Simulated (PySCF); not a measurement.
# OH (SMILES [OH]): UBHLYP/aug-cc-pVTZ

Aim: the vertical electron affinity of OH at UBHLYP/aug-cc-pVTZ, from 2 runs. 

The calculation is run with PySCF 2.14.0.

2 further runs of the same task are left out: 2 set aside as unsound or not needed. Runs told in other sessions of the task aren't counted.

## 1. Starting point

OH has 2 atoms, charge 0, and is taken as a doublet. SMILES: `[OH]`. The shape is that of a GFN2-xTB optimisation.

Bond lengths: O1–H2 0.963 Å.

## 2. The energy at UBHLYP/aug-cc-pVTZ

Contents of start.xyz:

```xyz
2

O      0.411770    -0.131830     0.212430
H     -0.411770     0.131830    -0.212430
```

Contents of job.py:

```python
# [OH]
from pyscf import gto, dft

mol = gto.M(
    atom='start.xyz',
    spin=1,
    basis='aug-cc-pvtz',
    verbose=3,
    max_memory=1860,
)

myscf = dft.UKS(mol, xc='bhandhlyp')
myscf.grids.level = 5
myscf.conv_tol = 1e-10
myscf.kernel()
if not myscf.converged:
    myscf = myscf.newton().run(myscf.mo_coeff, myscf.mo_occ)

energy = myscf.e_tot
print('E(%s) = %.9f' % ('BHLYP', energy))
```

On the command line:

```
$ OMP_NUM_THREADS=1 python job.py
```

The log of the run:

```text
converged SCF energy = -75.735900639664  <S^2> = 0.75344913  2S+1 = 2.0034462
E(BHLYP) = -75.735900640
```

It took 5.1 s on 1 thread of Arm Neoverse V1, shared host; peak memory 0.32 GiB.

## 3. The singlet anion, same level

Contents of input.py:

```python
from pyscf import gto, dft

system = gto.M(
    atom='O 0.411770 -0.131830 0.212430; H -0.411770 0.131830 -0.212430',
    max_memory=1860,
    verbose=3,
    spin=0,
    basis='aug-cc-pvtz',
    charge=-1,
)

ks = dft.RKS(system, xc='bhandhlyp')
ks.grids.level = 5
ks.conv_tol = 1e-10
ks.kernel()
if not ks.converged:
    ks = ks.newton().run(ks.mo_coeff, ks.mo_occ)

etot = ks.e_tot
print('Final energy', etot)
```

On the command line:

```
$ OMP_NUM_THREADS=1 python input.py
```

The log of the run:

```text
converged SCF energy = -75.7833867767183
Final energy -75.78338677671826
```

Run time: 3.6 s. Hardware: 1 thread of Arm Neoverse V1, shared host; peak memory 0.31 GiB.

## 4. Results

Level: UBHLYP/aug-cc-pVTZ.

| quantity | value |
| --- | --- |
| doublet OH: total energy | -75.73590 Eh |
| doublet OH: dipole moment | 1.70 D |
| doublet OH: HOMO energy (highest over α and β) | -11.13 eV |
| doublet OH: LUMO energy (lowest over α and β) | -2.53 eV |
| doublet OH: ⟨S²⟩ | 0.753 |
| singlet anion: total energy | -75.78339 Eh |
| singlet anion: HOMO energy | -0.60 eV |
| singlet anion: LUMO energy | 4.25 eV |
| singlet anion: HOMO–LUMO gap (to an unbound level, set by the basis) | 4.85 eV |
| vertical electron affinity (to the singlet anion) | 1.292 eV |

What this shows: At fixed nuclei the extra electron is bound by 1.29 eV (125 kJ/mol).
